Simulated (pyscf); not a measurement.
Elementary routes open to HO–BH–OH + methane (CH₄) in the gas phase (singlet surface):
A. H₃C–B(OH)–OH + hydrogen (H₂) (B–H, C–H broken; B–C, H–H formed)
B. water (H₂O) + H₃C–BH–OH (B–O, C–H broken; H–O, B–C formed)

Structures and frequencies: ωB97X-D3(BJ)/def2-SVP in PySCF.

Question: Rank the routes by free-energy barrier at 1200 K, lowest first, for ωB97M-D3(BJ)/def2-TZVP energies (ideal gas, 1 atm, RRHO with modes under 100 cm⁻¹ raised to 100, one conformer, R ln 2 for chiral ones without a mode under 150 cm⁻¹).

Answer: A (96.3 kcal/mol), B (100.6 kcal/mol)

Route A is the fastest of these, ahead of the next by 4.3 kcal/mol. The most stable products are those of A (ΔG = +1.3 kcal/mol), so kinetics and thermodynamics agree. At 298 K A is still the fastest. B: On the product side the descent ends in a complex (not fully relaxed), 5.8 kcal/mol under the separated species and 37.4 kcal/mol under the saddle at ωB97X-D3(BJ)/def2-TZVP. Only these routes are compared; each barrier is that of the saddle found, and lower ones may exist.
